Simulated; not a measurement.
Reaction: CH3Cl (chloromethane, SMILES ClC) → CH3Cl+ (parent SMILES CCl, doublet) + e-
Each species at its own B3LYP-D3(BJ)/def2-TZVP minimum.

Property: adiabatic ionisation energy (0 K, harmonic B3LYP-D3(BJ) zero-point energies), in eV. Open shells are spin-unrestricted; no spin-orbit coupling. Correlated methods leave the cores frozen. Rows without X2C or -DK are non-relativistic. CBS(X,Y): correlation extrapolated as X^-3, Hartree-Fock from the larger set. A bracket is a step between two methods taken in the basis named. The functionals are non-relativistic, so their misses hold any scalar relativity. '+ core + X2C': CCSD(T) terms for core correlation (cc-pwCVTZ, 1s frozen past Ne) and scalar relativity (cc-pVTZ-DK).

Measured: 11.26 eV (CCCBDB table in ASE).

```
level                                                                                 program  adiabatic ionisation energy (eV)  error against that value
------------------------------------------------------------------------------------  -------  --------------------------------  ------------------------
HF/cc-pV(Q+d)Z                                                                        unnamed                             10.15                     -1.11
r2SCANh/def2-TZVPD                                                                    unnamed                             10.99                     -0.27
wB97X-V/def2-TZVPD                                                                    unnamed                             11.13                     -0.13
CCSD/CBS(cc-pV(T+d)Z,cc-pV(Q+d)Z)                                                     unnamed                             11.25                     -0.01
CCSDT(Q)/cc-pV(D+d)Z                                                                  unnamed                             10.82                     -0.44
CCSD(T)/CBS(cc-pV(T+d)Z,cc-pV(Q+d)Z) + [CCSDT(Q) - CCSD(T)]/cc-pV(D+d)Z + core + X2C  unnamed                             11.29                      0.03
CCSD(T)/CBS(cc-pV(T+d)Z,cc-pV(Q+d)Z) + [CCSDT(Q) - CCSD(T)]/cc-pV(T+d)Z + core + X2C  unnamed                             11.29                      0.03
```
